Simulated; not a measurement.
# CO ··· N$_{2}$

The pair of CO (SMILES [C-]#[O+], atoms 1–2) and N$_{2}$ (SMILES N#N, atoms 3–4), both closed shells, in one local arrangement (a lower one may exist), relaxed at PBE0-D4/def2-TZVP:

C1  (0.351, -0.415, -2.232)
O2  (-0.288, 0.260, -1.601)
N3  (0.334, -0.245, 1.674)
N4  (-0.396, 0.401, 2.159)
(Å)

Basis: def2-TZVPPD, with def2-QZVPPD for the basis limit; cores frozen in the correlated methods. B3LYP uses VWN-RPA correlation. Extrapolation: Hartree–Fock as exp(−7.88 √X), correlation as X^−2.97. Interaction energies count from these two fragments, frozen as in the pair, with the counterpoise correction; negative means bound.

**Question.** What is the interaction energy by CCSD(T) at an estimated basis limit (MP2 extrapolated from triple and quadruple zeta, plus CCSD(T) − MP2 in triple zeta)? (An estimate is asked for; the value comes from the calculation.)

**Answer.** Computed: -1.2 kJ/mol. Hartree–Fock alone gives 0.7 kJ/mol at the basis limit, so without correlation the pair would not bind at this distance. It counts from the two fragments frozen as in the pair.

The same quantity by other methods in triple zeta, and each one's difference from that estimate:
```csv
method,E_int (kJ/mol),difference
PBE-D4,-1.9,-0.7
revPBE-D4,-1.7,-0.5
BLYP-D4,-0.9,0.2
r2SCAN-D4,-1.2,0.0
B97M-V,-1.3,-0.1
PBE0-D4,-1.6,-0.5
B3LYP-D4,-1.3,-0.1
HSE06-D4,-1.7,-0.5
wB97X-V,-1.4,-0.2
wB97M-V,-1.2,0.0
B2PLYP,-0.1,1.1
HF,0.7,1.9
MP2,-1.3,-0.1
CCSD,-0.8,0.4
CCSD(T),-1.0,0.1
```
Differences are method less estimate.

**Question.** Which atoms make the shortest contact between the fragments?

**Answer.** O2 and N3, 3.37 Å apart.

Basis-set superposition shift (counterpoise-corrected less uncorrected): CCSD(T) 0.7; MP2 0.7; HF 0.1; PBE0-D4 0.1; wB97M-V 0.1 kJ/mol.

The T1 diagnostic stays at or below 0.019.

For scale, one of the runs: CCSD(T)/def2-TZVPPD, 151 basis functions, launched by `dft run in.yaml --threads 2 --pin off --events-out ev --progress --plain --max-ram 5222MiB`. Time: 8 s of wall clock on 2 CPU threads; the host was shared. Peak host memory: 1.2 GiB.
